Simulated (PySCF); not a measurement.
C₃H₄N₂, SMILES c1c[nH]cn1, point group Cs.

Level: B3LYP/pcSseg-1 in PySCF (density fitting, grid level 2); geometry and Hessian at that level, cubic constants and property derivatives from steps of ±0.6 along each species' dimensionless normal coordinates, second-order vibrational perturbation theory. The parent has the commonest isotopes.

Equilibrium geometry (Å):

```tsv
atom	x	y	z
C1	-0.9544	-0.7756	-0.0396
C2	-0.8121	0.5853	0.0406
N3	0.5487	0.8040	0.0269
C4	1.1542	-0.4173	-0.0596
N5	0.2749	-1.3901	-0.1015
H6	-1.8723	-1.3487	-0.0564
H7	-1.5247	1.3946	0.1040
H8	1.0093	1.7019	0.0726
H9	2.2305	-0.5301	-0.0877
```

(1) How much do zero-point and thermal motion change the parent's shieldings?

(2) And the bond lengths, in the parent and with ²H at 9?

(3) What are the dipole moments?

The study (187 SCF points, 105 basis functions) took 29 min on 1 thread of Intel Xeon Platinum 8259CL @ 2.50GHz, shared host (rough), peak memory 0.57 GiB, launched as `OMP_NUM_THREADS=1 python ens_run.py task.json out`.

Results:

(1) 
```csv
atom,σe (ppm),"anharmonic part, 0 K","harmonic part, 0 K",Δσ at 0 K,Δσ at 200 K,Δσ at 300 K
C1,43.49,-1.50,-2.54,-4.04,-4.10,-4.25
C2,60.96,-1.76,-3.22,-4.98,-5.06,-5.22
N3,80.41,-1.96,-5.32,-7.28,-7.32,-7.40
C4,41.69,-1.69,-2.75,-4.44,-4.53,-4.73
N5,-49.19,-3.52,-6.39,-9.91,-10.07,-10.45
H6,24.31,-0.13,-0.33,-0.46,-0.46,-0.47
H7,24.64,-0.11,-0.31,-0.41,-0.42,-0.42
H8,23.42,-0.01,-0.37,-0.38,-0.38,-0.37
H9,24.16,-0.13,-0.33,-0.46,-0.47,-0.47
```

(2) 
```csv
bond,re (Å),⟨r⟩ at 0 K,between mean positions,"⟨r⟩, labelled"
C1–C2,1.3707,1.3778,1.3759,1.3777
C2–N3,1.3784,1.3873,1.3855,1.3874
N3–C4,1.3659,1.3756,1.3738,1.3754
C4–N5,1.3120,1.3180,1.3161,1.3178
N5–C1,1.3757,1.3836,1.3819,1.3837
C1–H6,1.0823,1.1025,1.0861,1.1025
C2–H7,1.0802,1.1003,1.0824,1.1002
N3–H8,1.0102,1.0303,1.0081,1.0301
C4–H9,1.0826,1.1030,1.0862,1.0975
```

(3) 3.796 D at equilibrium; averaged at 0 K: parent 3.704 D; ²H at 9 3.706 D; ²H at 7 3.712 D. Measured: 3.667 D (NIST CCCBDB Release 22 (SRD 101), experimental dipoles).
